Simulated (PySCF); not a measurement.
Gas-phase reaction: 3 SiH2Cl2 + C4H6 (cyclic) ⇌ 2 CH3SiCl3 + (CH3)2Si

Method: PySCF energies (xtb for GFN2) plus ideal-gas RRHO corrections (1 bar). † marks an energy on the PBE0/def2-TZVP geometry and frequencies; other levels use their own. CCSD(T) freezes the core. 6-31G* has spherical d functions here. All species are closed-shell singlets. B3LYP is the form with VWN-RPA correlation. No R ln 2 is added for the mirror-image form of (CH3)2Si. (CH3)2Si: computed as isolated molecules; such fragments, hydroxides, amides, oligomers or adducts are transient or little studied in the gas. CCSD(T) isn't extrapolated to the basis-set limit. The harmonic model lacks anharmonicity and excited electronic states, which grow with temperature; levels with a mode under 35 cm⁻¹ are left out. Internal rotation in CH3SiCl3, (CH3)2Si is treated as a harmonic vibration of one conformer, which makes the entropy rough.

ΔH° and ΔS° at 298 K: B3LYP/def2-TZVP† -185 kJ, -126 J/K; CCSD(T)/def2-SVP† -183 kJ, -126 J/K; GFN2-xTB 160 kJ, -103 J/K; HF/6-31G* -161 kJ, -124 J/K; HF/def2-TZVP† -150 kJ, -126 J/K.

### Question
With the heat capacities included, give log10 K (1 bar) at 800, 1000, 1400, 1600, 2000 K from B3LYP/def2-TZVP†, CCSD(T)/def2-SVP†, GFN2-xTB, HF/6-31G*, HF/def2-TZVP†.

### Answer
| T (K) | B3LYP/def2-TZVP† | CCSD(T)/def2-SVP† | GFN2-xTB | HF/6-31G* | HF/def2-TZVP† |
|---|---|---|---|---|---|
| 800 | 6.0 | 5.9 | -15.6 | 4.7 | 3.8 |
| 1000 | 3.8 | 3.7 | -13.5 | 2.7 | 2.0 |
| 1400 | 1.2 | 1.2 | -11.0 | 0.5 | -0.1 |
| 1600 | 0.5 | 0.4 | -10.2 | -0.1 | -0.7 |
| 2000 | -0.6 | -0.7 | -9.1 | -1.0 | -1.5 |
